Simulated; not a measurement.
# AlO (oxoaluminum) at 6 levels

Aim: a comparison of 6 runs (UBHLYP/3-21G, UBLYP/3-21G, UCAM-B3LYP/3-21G, UHSE06/6-31G, USVWN5/6-31G, UCCSD/3-21G) of AlO (oxoaluminum). 

Program for the calculation: unnamed code.

74 further runs of the same task are left out: 3 that didn't finish, 71 set aside as unsound or not needed.

### 1 Starting point

AlO has 2 atoms, charge 0, and is taken as a doublet. As SMILES, `[O]=[Al]`. The Al2–O1 distance was set to 2.355 Å, away from the relaxed value.

Bond lengths: O1–Al2 2.355 Å.

### 2 The energy at UBHLYP/3-21G (run 1)

input.yaml reads:

```yaml
basis:
  gaussian: {orbitals: 3-21G.json}
crystal:
  periodic: [false, false, false]
  atoms:
    - {symbol: O, position_ang: [0.000000, 0.000000, -0.785050]}
    - {symbol: Al, position_ang: [0.000000, 0.000000, 1.570050]}
magnetization: {spin_polarized: true, initial_magnetization: 1}
hamiltonian: {xc: {name: BHLYP}}
accuracy: high
```

The basis set 3-21G is read from a file made from the Basis Set Exchange's data (not shown).

The run is started by

```bash
$ dft run input.yaml --threads 1 --pin off --max-ram 2610MiB --events-out events.jsonl --progress --plain --runs-dir runs
```

What it wrote:

```text
Warning: RAYON_NUM_THREADS=1 ignored (pool sized by the plan → 1); use --threads N
Functional definition: BHLYP
  name "BHLYP"
  parameter a = 0.5
  exchange = (1 - a)*b88_x + a*exact_x
  correlation = lyp_c
398 factors; integrals over basis functions are off by at most 3.6e-9 eV
mean field evaluation 1: about -8578.7255 eV, gradient 4.5e1 eV
mean field evaluation 2: about -8422.2097 eV, gradient 1.1e2 eV
mean field evaluation 4: about -8590.4816 eV, gradient 1.2e1 eV
mean field evaluation 8: about -8591.4343 eV, gradient 9.2e-1 eV
mean field evaluation 16: about -8591.4671 eV, gradient 7.9e-3 eV
mean field evaluation 32: about -8591.4671 eV, gradient 7.3e-7 eV
mean field evaluation 64: about -8591.4644 eV, gradient 4.3e-1 eV
mean field -8592.32034493 eV, -315.7619485921 hartree, gradient 6.7e-8 eV, S^2 0.779334; 5 other end points of the search recorded, 0 dependent functions left out
reference -8592.32036266 eV, -315.7619492438 hartree; 11, 10 occupied and 11, 12 virtual orbitals, 398 factors
Total energy: -8592.32036266 eV, -315.7619492438 hartree
```

Run time: 1.4 s. Hardware: 1 thread of AMD EPYC 9R45 (Zen 5), shared host.

### 3 The energy at UBLYP/3-21G (run 2)

in.yaml reads:

```yaml
crystal:
  periodic: [false, false, false]
  atoms:
    - {symbol: O, position_ang: [0.000000, 0.000000, -0.785050]}
    - {symbol: Al, position_ang: [0.000000, 0.000000, 1.570050]}
basis:
  gaussian: {orbitals: 3-21G.json}
magnetization: {spin_polarized: true, initial_magnetization: 1}
hamiltonian: {xc: {name: BLYP}}
accuracy: high
```

The basis set 3-21G is read from a file made from the Basis Set Exchange's data (not shown).

The run is started by

```bash
$ dft run in.yaml --threads 1 --pin off --max-ram 2610MiB --events-out events.jsonl --progress --plain --runs-dir runs
```

What it wrote:

```text
Warning: RAYON_NUM_THREADS=1 ignored (pool sized by the plan → 1); use --threads N
Functional definition: BLYP
  name "BLYP"
  parameter beta = 0.0042
  parameter a = 0.04918
  parameter b = 0.132
  parameter c = 0.2533
  parameter d = 0.349
  exchange = b88_x(beta = beta)
  correlation = lyp_c(a = a, b = b, c = c, d = d)
398 factors; integrals over basis functions are off by at most 3.6e-9 eV
mean field evaluation 1: about -8574.4737 eV, gradient 5.6e1 eV
mean field evaluation 2: about -8298.5216 eV, gradient 1.5e2 eV
mean field evaluation 4: about -8589.1317 eV, gradient 2.2e1 eV
mean field evaluation 8: about -8593.0535 eV, gradient 6.1e-1 eV
mean field evaluation 16: about -8593.0532 eV, gradient 2.9e-4 eV
mean field evaluation 32: about -8592.5615 eV, gradient 1.6e-1 eV
mean field evaluation 64: about -8592.7920 eV, gradient 5.7e0 eV
mean field evaluation 96: about -8593.0532 eV, gradient 9.1e-6 eV
mean field evaluation 128: about -8592.5660 eV, gradient 4.3e0 eV
mean field -8593.05323931 eV, -315.7888819641 hartree, gradient 3.5e-8 eV, S^2 0.776791; 9 other end points of the search recorded, 0 dependent functions left out
reference -8593.05327441 eV, -315.7888832539 hartree; 11, 10 occupied and 11, 12 virtual orbitals, 398 factors
Total energy: -8593.05327441 eV, -315.7888832539 hartree
```

Run time: 1.9 s. Hardware: 1 thread of AMD EPYC 9R45 (Zen 5), shared host.

Runs 3 to 5 aren't shown in full; the table further down has their settings and results.

### 4 A single-point energy at UCCSD/3-21G (run 6)

in.yaml reads:

```yaml
crystal:
  periodic: [false, false, false]
  atoms:
    - {symbol: O, position_ang: [0.000000, 0.000000, -0.785050]}
    - {symbol: Al, position_ang: [0.000000, 0.000000, 1.570050]}
basis:
  gaussian:
    orbitals: 3-21G.json
magnetization:
  spin_polarized: true
  initial_magnetization: 1
correlation:
  method: ccsd
  frozen_orbitals: {Al: 5, O: 1}
accuracy: high
scf:
  omitted_lower_state_checks: [cluster_reference, increment]
```

The basis set 3-21G is read from a file made from the Basis Set Exchange's data (not shown).

The run is started by

```bash
$ dft run in.yaml --threads 1 --pin off --max-ram 2610MiB --events-out events.jsonl --progress --plain --runs-dir runs
```

What it wrote:

```text
Warning: RAYON_NUM_THREADS=1 ignored (pool sized by the plan → 1); use --threads N
Functional definition: HF
  name "HF"
  exchange = exact_x
  correlation = 0
these checks for a lower state are left out or cut short: cluster_reference, increment
398 factors; integrals over basis functions are off by at most 3.6e-9 eV
mean field evaluation 1: about -8560.3181 eV, gradient 3.5e1 eV
mean field evaluation 2: about -8560.3193 eV, gradient 3.5e1 eV
mean field evaluation 4: about -8568.5782 eV, gradient 7.7e0 eV
mean field evaluation 8: about -8569.6766 eV, gradient 4.3e-1 eV
mean field evaluation 16: about -8569.6850 eV, gradient 5.4e-6 eV
mean field evaluation 32: about -8569.6850 eV, gradient 6.5e-7 eV
mean field evaluation 64: about -8568.6617 eV, gradient 7.6e0 eV
mean field evaluation 96: about -8570.7532 eV, gradient 9.3e-9 eV
mean field evaluation 128: about -8570.3013 eV, gradient 1.5e0 eV
mean field evaluation 160: about -8569.6850 eV, gradient 1.6e-3 eV
mean field evaluation 192: about -8570.6948 eV, gradient 7.1e-1 eV
mean field evaluation 224: about -8569.9506 eV, gradient 4.4e0 eV
mean field evaluation 256: about -8569.6907 eV, gradient 3.5e-2 eV
mean field evaluation 288: about -8570.6193 eV, gradient 7.4e-1 eV
mean field evaluation 320: about -8569.2239 eV, gradient 4.4e0 eV
mean field evaluation 352: about -8569.2261 eV, gradient 9.9e-1 eV
mean field evaluation 384: about -8569.6850 eV, gradient 2.4e-2 eV
mean field -8570.75316749 eV, -314.9693694400 hartree, gradient 1.5e-8 eV, S^2 0.883805; 26 other end points of the search recorded, 0 dependent functions left out
6 core orbitals not correlated: weight in the atoms' cores, before any rotation towards them, 1.000 or more for the frozen orbitals, at most 0.000 for the correlated occupied ones
reference -8570.75316749 eV, -314.9693694400 hartree; 5, 4 occupied and 11, 12 virtual orbitals, 398 factors
second order -3.04346875 eV of doubles, -0.00000000 eV of singles
cycle   1  -3.24651902 eV  change   -2.0e-1 eV  update   1.1e-1
cycle   2  -3.46477728 eV  change   -2.2e-1 eV  update   5.3e-2
cycle   3  -3.63010340 eV  change   -1.7e-1 eV  update   4.4e-2
cycle   4  -3.64433737 eV  change   -1.4e-2 eV  update   2.0e-2
cycle   5  -3.65590374 eV  change   -1.2e-2 eV  update   1.1e-2
cycle   6  -3.66699971 eV  change   -1.1e-2 eV  update   4.2e-3
cycle   7  -3.66806807 eV  change   -1.1e-3 eV  update   2.3e-3
cycle   8  -3.66862674 eV  change   -5.6e-4 eV  update   1.4e-3
cycle   9  -3.66989729 eV  change   -1.3e-3 eV  update   7.1e-4
cycle  10  -3.66995354 eV  change   -5.6e-5 eV  update   3.6e-4
cycle  11  -3.67011109 eV  change   -1.6e-4 eV  update   2.0e-4
cycle  12  -3.67020661 eV  change   -9.6e-5 eV  update   1.2e-4
cycle  13  -3.67028261 eV  change   -7.6e-5 eV  update   7.5e-5
cycle  14  -3.67036593 eV  change   -8.3e-5 eV  update   3.3e-5
cycle  15  -3.67037167 eV  change   -5.7e-6 eV  update   1.1e-5
cycle  16  -3.67036918 eV  change    2.5e-6 eV  update   4.2e-6
cycle  17  -3.67036615 eV  change    3.0e-6 eV  update   2.0e-6
cycle  18  -3.67036573 eV  change    4.2e-7 eV  update   1.1e-6
cycle  19  -3.67036576 eV  change   -2.7e-8 eV  update   5.7e-7
cycle  20  -3.67036597 eV  change   -2.2e-7 eV  update   2.5e-7
cycle  21  -3.67036605 eV  change   -7.8e-8 eV  update   1.2e-7
cycle  22  -3.67036601 eV  change    3.8e-8 eV  update   7.3e-8
cycle  23  -3.67036604 eV  change   -2.6e-8 eV  update   5.9e-8
cycle  24  -3.67036575 eV  change    2.9e-7 eV  update   1.2e-7
cycle  25  -3.67036578 eV  change   -3.4e-8 eV  update   6.8e-8
cycle  26  -3.67036573 eV  change    5.2e-8 eV  update   3.5e-8
cycle  27  -3.67036570 eV  change    2.4e-8 eV  update   2.1e-8
cycle  28  -3.67036569 eV  change    1.6e-8 eV  update   1.0e-8
cycle  29  -3.67036568 eV  change    7.0e-9 eV  update   5.5e-9
cycle  30  -3.67036568 eV  change   7.3e-10 eV  update   3.3e-9
cycle  31  -3.67036568 eV  change   6.7e-10 eV  update   1.8e-9
cycle  32  -3.67036568 eV  change   9.0e-10 eV  update  8.8e-10
cycle  33  -3.67036568 eV  change   6.5e-10 eV  update  4.5e-10
Total energy: -8574.42353317 eV, -315.1042528908 hartree
Checks for a lower state left out: cluster_reference, increment
```

Run time: 0.52 s. Hardware: 1 thread of AMD EPYC 9R45 (Zen 5), shared host.

### 5 All runs side by side

| run | level | frozen core orbitals | energy (Eh) | ⟨S²⟩ | wall time |
| --- | --- | --- | --- | --- | --- |
| 1 | UBHLYP/3-21G | – | -315.761949 | 0.779 | 1.4 s |
| 2 | UBLYP/3-21G | – | -315.788883 | 0.777 | 1.9 s |
| 3 | UCAM-B3LYP/3-21G | – | -315.757064 | 0.776 | 1.5 s |
| 4 | UHSE06/6-31G | – | -317.305499 | 0.770 | 1.8 s |
| 5 | USVWN5/6-31G | – | -315.910450 | 0.777 | 1.3 s |
| 6 | UCCSD/3-21G | 6 | -315.104253 | 0.884 | 0.52 s |

### 6 Outcome

```
                                          quantity          value
                               run 6: total energy  -315.10425 Eh
run 6: correlation energy (6 core orbitals frozen)     -134.9 mEh
          run 6: ⟨S²⟩ of the reference determinant          0.884
                              run 6: T1 diagnostic          0.056
```

In words: Totals of different functionals can't be ranked against each other. Spin contamination of the reference: run 6 ⟨S²⟩ = 0.88. All runs together took 8.3 s, the longest 1.9 s.
